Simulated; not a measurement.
Start from `OC(O)=CF` and change one atom or group to get `NC/C(O)=C\F`.

PBE0-D4/def2-TZVP geometries, multiplicity 1. Each molecule was computed in one conformer, which needn't be the lowest.

| property | `OC(O)=CF` |
| --- | --- |
| HOMO–LUMO gap (ωB97M-V/def2-TZVPP) / eV | 10.98 |
| LUMO energy (B3LYP/def2-TZVPP) / eV | 0.55 |
| size of the dipole moment (PBE/def2-TZVPP) / D | 1.38 |
| LUMO energy (ωB97M-V/def2-TZVPP) / eV | 2.44 |
| HOMO–LUMO gap (PBE0/def2-TZVPP) / eV | 7.24 |
| HOMO–LUMO gap (B3LYP/def2-TZVPP) / eV | 6.63 |

**Question.** What does the change do to each property? (Estimate.)

**Answer.** The program gave:
```
                                      property  `NC/C(O)=C\F`  shift
       HOMO–LUMO gap (ωB97M-V/def2-TZVPP) / eV          10.37  -0.61
           LUMO energy (B3LYP/def2-TZVPP) / eV           0.08  -0.47
size of the dipole moment (PBE/def2-TZVPP) / D           3.07   1.69
         LUMO energy (ωB97M-V/def2-TZVPP) / eV           1.92  -0.52
          HOMO–LUMO gap (PBE0/def2-TZVPP) / eV           6.61  -0.63
         HOMO–LUMO gap (B3LYP/def2-TZVPP) / eV           6.07  -0.56
```

With PBE0 the HOMO rises by 0.09 eV and the LUMO falls by 0.55 eV, so the gap narrows by about 0.64 eV. PBE moves the HOMO by 0.05 eV and ωB97M-V by 0.09 eV. Dipoles are sizes alone; their direction can turn.

B3LYP here is the variant with VWN-RPA as its local correlation; programs differ in this.

Positive LUMOs are unbound, so they and the gaps depend on the basis.

Wall times of runs on species here (8 to 12 atoms): PBE0-D4/def2-TZVPP single point (2 runs), 1.6 to 2.7 s each on 2 to 4 threads; B97M-V/def2-TZVPP single point, 4 s on 2 threads; PBE0-D4/def2-TZVP relaxation (2 runs), 32 to 36 s each on 2 to 4 threads; PBE0-D4/def2-TZVP vibrational analysis, 64 s on 2 threads. They ran on Arm Neoverse V2 or Intel Xeon Platinum 8581C. The hosts were shared with other jobs. The program was a development build.
